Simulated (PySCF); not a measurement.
Gas-phase reaction: 3 C2H5F + 3 C4H6 (butadiene) → C2HF3 + 4 C4H8 (cis-2-butene)

Energies from PySCF, thermal terms from the rigid-rotor harmonic-oscillator model, ideal gas at 1 bar. S°(298 K) at PBE0/def2-TZVP differs from the NASA 1993 table for C4H8 (cis-2-butene) (-6 J/mol/K); whether the harmonic model or the table's entry is off was not settled. † marks an energy on the PBE0/def2-TZVP geometry and frequencies; other levels use their own. MP2 freezes the core. 6-31G* has spherical d functions here. All species are closed-shell singlets. B3LYP is the form with VWN-RPA correlation. MP2 isn't extrapolated to the basis-set limit; its ΔH°(298 K) is -78.5 kJ in def2-SVP and -50.6 kJ in def2-TZVPP. The harmonic model lacks anharmonicity and excited electronic states, which grow with temperature; levels with a mode under 35 cm⁻¹ are left out. Internal rotation in C2H5F, C4H6 (butadiene), C4H8 (cis-2-butene) is treated as a harmonic vibration of one conformer, which makes the entropy rough.

| level | ΔE electronic, kJ | ΔH°(298 K), kJ | ΔS°(298 K), J/K | ΔG°(1200 K), kJ |
|---|---|---|---|---|
| B3LYP/6-31G* | -73 | -67 | -148 | 102 |
| BLYP/def2-TZVP† | -5 | 1 | -146 | 167 |
| HF/def2-TZVP† | 3 | 8 | -146 | 174 |
| M06-2X/def2-TZVP† | -60 | -55 | -146 | 112 |
| MP2/def2-SVP† | -84 | -79 | -146 | 88 |
| PBE/def2-SVP | -106 | -102 | -147 | 65 |
| PBE/def2-TZVP† | -64 | -58 | -146 | 108 |
| PBE0/def2-SVP† | -111 | -105 | -146 | 61 |
| LDA/def2-TZVP† | -136 | -131 | -146 | 36 |
ΔH° is lowest at LDA/def2-TZVP† and highest at HF/def2-TZVP†. No reference value is set beside these.
